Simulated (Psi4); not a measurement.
# AlNH3Cl (SMILES [NH2][AlH][Cl]) at BLYP/6-311+G(d,p)

What is the energy change on altering one bond length of AlNH3Cl at BLYP/6-311+G**? 

Program for the calculation: Psi4 1.11.

3 further runs of the same task are left out: 2 that didn't finish, 1 set aside as unsound or not needed.

### Step 1. Starting point

AlNH3Cl: 6 atoms, total charge 0, spin state singlet. As SMILES, `[NH2][AlH][Cl]`. The coordinates come from a PBE0-D4/def2-TZVP relaxation.

Bond lengths: N1–Al2 1.756 Å, Al2–Cl3 2.098 Å, N1–H4 1.007 Å, N1–H5 1.007 Å, Al2–H6 1.570 Å. Angles: N1–Al2–Cl3 117.5°, N1–Al2–H6 121.9°, Cl3–Al2–H6 120.6°, Al2–N1–H4 124.3°, Al2–N1–H5 125.0°, H4–N1–H5 110.7°.

### Step 2. The energy at BLYP/6-311+G(d,p)

File alclh3n.json:

```json
{
 "schema_name": "qcschema_input",
 "schema_version": 1,
 "molecule": {
  "schema_name": "qcschema_molecule",
  "schema_version": 2,
  "symbols": ["N", "Al", "Cl", "H", "H", "H"],
  "geometry": [-1.19260616, 0.47413228, -1.35833514, 0.9025332, -0.13946179, 1.14063869, 2.67112788, -3.68780053, 1.22000719, -2.14351634, 2.10704463, -1.58510227, -1.61118049, -0.74663079, -2.75692144, 1.45319939, 1.87158475, 3.25221866],
  "molecular_charge": 0,
  "molecular_multiplicity": 1,
  "fix_symmetry": "c1"
 },
 "driver": "energy",
 "model": {
  "method": "blyp",
  "basis": "6-311+G**"
 },
 "keywords": {
  "puream": true,
  "e_convergence": 1e-09,
  "d_convergence": 1e-08,
  "scf_type": "pk",
  "dft_radial_points": 99,
  "dft_spherical_points": 590,
  "scf_properties": ["MULLIKEN_CHARGES", "WIBERG_LOWDIN_INDICES", "DIPOLE"]
 }
}
```

Launch:

```sh
psi4 --qcschema alclh3n.json -n 1 --memory 1600MB
```

stdout:

```text
[...]
  Running in c1 symmetry.
[...]
  Nuclear repulsion =  128.961912902603245
[...]
  Multiplicity = 1
[...]
  Nalpha       = 20
  Nbeta        = 20
[...]
    Number of basis functions: 100
[...]
   @RKS iter   1:  -758.75023175612819    3.34866e-02   1.16847e-02 ADIIS/DIIS
[...]
   @RKS iter  13:  -759.30596706145946   -2.27374e-13   1.26732e-09 DIIS
[...]
    Orbital Energies [Eh]
    ---------------------
    Doubly Occupied:
       1A   -100.733034     2A    -55.428922     3A    -13.986520
       4A     -9.162672     5A     -6.992739     6A     -6.988707
       7A     -6.987915     8A     -3.941796     9A     -2.554857
      10A     -2.550389    11A     -2.547093    12A     -0.761902
      13A     -0.728660    14A     -0.442210    15A     -0.406636
      16A     -0.338647    17A     -0.300929    18A     -0.287722
      19A     -0.272619    20A     -0.235142
[...]
  @RKS Final Energy:  -759.30596706145946
   => Energetics <=
    Nuclear Repulsion Energy =            128.9619129026032454
    One-Electron Energy =               -1306.0086260124576256
    Two-Electron Energy =                 472.7256545223312401
    DFT Exchange-Correlation Energy =     -54.9849084739363363
    Empirical Dispersion Energy =           0.0000000000000000
    VV10 Nonlocal Energy =                  0.0000000000000000
    Total Energy =                       -759.3059670614594552
[...]
 Multipole Moments:
 ------------------------------------------------------------------------------------
     Multipole            Electronic (a.u.)      Nuclear  (a.u.)        Total (a.u.)
 ------------------------------------------------------------------------------------
 L = 1.  Multiply by 2.5417464519 to convert [e a0] to [Debye]
 Dipole X            :          2.9491029           -3.5163349           -0.5672319
 Dipole Y            :         -3.6460164            4.2530646            0.6070483
 Dipole Z            :          1.6538256           -2.0346911           -0.3808654
 Magnitude           :                                                    0.9139574
[...]
  Mulliken Charges: (a.u.)
   Center  Symbol    Alpha    Beta     Spin     Total
       1     N     3.89652  3.89652  0.00000 -0.79304
       2    AL     6.13145  6.13145  0.00000  0.73709
       3    CL     8.64235  8.64235  0.00000 -0.28471
       4     H     0.37794  0.37794  0.00000  0.24411
       5     H     0.36958  0.36958  0.00000  0.26083
       6     H     0.58215  0.58215  0.00000 -0.16429
   Total alpha = 20.00000, Total beta = 20.00000, Total charge =  0.00000
  Wiberg Bond Indices using Orthogonal Lowdin Orbitals:
[...]
```

The result, in JSON:

```text
{
 "driver": "energy",
 "model": {
  "method": "blyp",
  "basis": "6-311+G**"
 },
 "success": true,
 "return_result": -759.3059670614595,
 "properties": {
  "calcinfo_nbasis": 100,
  "calcinfo_nmo": 100,
  "calcinfo_nalpha": 20,
  "calcinfo_nbeta": 20,
  "calcinfo_natom": 6,
  "nuclear_repulsion_energy": 128.96191290260325,
  "return_energy": -759.3059670614595,
  "scf_one_electron_energy": -1306.0086260124576,
  "scf_two_electron_energy": 472.72565452233124,
  "scf_xc_energy": -54.984908473936336,
  "scf_dipole_moment": [-0.567231923940231, 0.607048275666167, -0.3808654074406985],
  "scf_total_energy": -759.3059670614595,
  "scf_iterations": 13
 }
}
```

Run time: 9.9 s. Hardware: 1 thread of Intel Xeon 6975P-C (Granite Rapids), shared host; peak memory 0.78 GiB.

### Step 3. The distorted shape: energy and gradient at BLYP/6-311+G(d,p)

File job.py:

```python
import psi4

psi4.set_memory('1600 MB')
psi4.set_num_threads(1)
psi4.set_output_file('psi4.out', False)

geom = psi4.geometry("""
0 1
N     -0.520341     0.573927    -0.348719
Al     0.588359     0.249227     0.973681
Cl     1.524259    -1.628473     1.015681
H     -1.023541     1.438027    -0.468719
H     -0.852600    -0.395100    -1.458900
H      0.879759     1.313427     2.091081
symmetry c1
no_reorient
no_com
""")

psi4.set_options({
    'basis': '6-311+G**',
    'reference': 'rks',
    'puream': True,
    'e_convergence': 1e-09,
    'd_convergence': 1e-08,
    'scf_type': 'pk',
    'dft_radial_points': 99,
    'dft_spherical_points': 590,
})

e_tot = psi4.gradient('blyp', molecule=geom)
print('gradient / Eh bohr^-1')
print(e_tot.np.round(6))
```

Launch:

```sh
python job.py
```

psi4.out:

```text
[...]
  Running in c1 symmetry.
[...]
  Nuclear repulsion =  127.116093047906276
[...]
  Multiplicity = 1
[...]
  Nalpha       = 20
  Nbeta        = 20
[...]
    Number of basis functions: 100
[...]
   @RKS iter   1:  -758.56149646931658    9.92309e-02   1.21827e-02 DIIS/ADIIS
[...]
   @RKS iter  13:  -759.22772623393507   -3.86535e-12   6.45955e-09 DIIS
[...]
    Orbital Energies [Eh]
    ---------------------
    Doubly Occupied:
       1A   -100.731739     2A    -55.430698     3A    -14.013199
       4A     -9.161370     5A     -6.991455     6A     -6.987400
       7A     -6.986604     8A     -3.943326     9A     -2.556210
      10A     -2.552045    11A     -2.548749    12A     -0.732381
      13A     -0.722106    14A     -0.413348    15A     -0.371864
      16A     -0.332480    17A     -0.299128    18A     -0.286305
      19A     -0.272609    20A     -0.230030
[...]
  @RKS Final Energy:  -759.22772623393507
   => Energetics <=
    Nuclear Repulsion Energy =            127.1160930479062756
    One-Electron Energy =               -1302.4281543474608043
    Two-Electron Energy =                 470.9291730252208481
    DFT Exchange-Correlation Energy =     -54.8448379596014561
    Empirical Dispersion Energy =           0.0000000000000000
    VV10 Nonlocal Energy =                  0.0000000000000000
    Total Energy =                       -759.2277262339350727
[...]
 Multipole Moments:
 ------------------------------------------------------------------------------------
     Multipole            Electronic (a.u.)      Nuclear  (a.u.)        Total (a.u.)
 ------------------------------------------------------------------------------------
 L = 1.  Multiply by 2.5417464519 to convert [e a0] to [Debye]
 Dipole X            :        -55.2202270           54.6552278           -0.5649992
 Dipole Y            :         34.7316314          -34.1478178            0.5838136
 Dipole Z            :        -52.6383046           52.2449917           -0.3933129
 Magnitude           :                                                    0.9026391
[...]
  -Total Gradient:
     Atom            X                  Y                   Z
    ------   -----------------  -----------------  -----------------
       1        0.020657396160     0.064783452518     0.072062239948
       2       -0.005178463343     0.001044755003    -0.006488648429
       3       -0.005032421886     0.009124765512    -0.000878833241
       4        0.010410842725    -0.005395059082     0.010842076333
       5       -0.021351161906    -0.067931135544    -0.075131785883
       6        0.000479626862    -0.001633491929    -0.000429289180
[...]
```

On the terminal:

```text
gradient / Eh bohr^-1
[[ 0.020657  0.064783  0.072062]
 [-0.005178  0.001045 -0.006489]
 [-0.005032  0.009125 -0.000879]
 [ 0.010411 -0.005395  0.010842]
 [-0.021351 -0.067931 -0.075132]
 [ 0.00048  -0.001633 -0.000429]]
```

Wall time 13 s (1 thread of Intel Xeon 6975P-C (Granite Rapids), shared host); peak memory 0.77 GiB.

### Step 4. Summary of results

Level: BLYP/6-311+G**.

```
                                                         quantity          value
                                        first shape: total energy  -759.30597 Eh
                                       first shape: dipole moment         2.32 D
                                         first shape: HOMO energy       -6.40 eV
                                         first shape: LUMO energy       -1.25 eV
                                       first shape: HOMO–LUMO gap        5.15 eV
                                    distorted shape: total energy  -759.22773 Eh
                                   distorted shape: dipole moment         2.29 D
                                     distorted shape: HOMO energy       -6.26 eV
                                     distorted shape: LUMO energy       -2.69 eV
                                   distorted shape: HOMO–LUMO gap        3.57 eV
                        distorted shape: largest force on an atom     5.323 eV/Å
energy change with the N1–H5 bond stretched from 1.007 to 1.511 Å       2.129 eV
```

With the N1–H5 bond stretched from 1.007 to 1.511 Å the energy rises by 2.13 eV (49 kcal/mol). The first shape isn't relaxed at this level, so the change isn't measured from a minimum.
